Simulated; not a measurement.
Telling isomers of CH4B apart by their spectra

These gas-phase data were calculated for one isomer of CH4B at PBE-D3(BJ)/def2-SVP (harmonic, unscaled wavenumbers; equilibrium rotational constants with average atomic masses):

* rotational constants: 127.3, 23.51, 22.62 GHz
* all wavenumbers above 1500 cm⁻¹: 3057, 2995, 2916, 2554
* dipole moment: 1.20 D (PBE0/def2-TZVPD)

Candidates:

(1) `[BH]C`, a doublet
(2) `B[CH2]`, a doublet

**Question.** Which candidate do the data belong to?

**Answer.** Candidate (1). 1 mode lies between 2350 and 2900 cm⁻¹, one for each B–H bond, while (2) has 2.

The same quantities for all candidates:

```
     rotational constants (GHz)  wavenumbers above 1500 cm⁻¹  dipole (D)  E above the lowest, PBE-D3(BJ)/def2-SVP (kcal/mol)
(1)         127.3, 23.51, 22.62       3057, 2995, 2916, 2554        1.20                                                 6.6
(2)           128, 24.03, 20.52       3138, 3048, 2572, 2491        1.16                                                 0.0
```

Each candidate is one conformer. Open shells are spin-unrestricted. Programs: an electronic-structure code.

Cost: 6 timed runs behind this (inputs of 6 atoms) took 4.5 to 38 s of wall time each (median 23 s), on one thread of Arm Neoverse N1. Launch command: `dft run input.yaml --threads 1 --pin off --max-ram 2610MiB --events-out events.jsonl --progress --plain --runs-dir runs`. The hosts were shared, and the program was a development build.
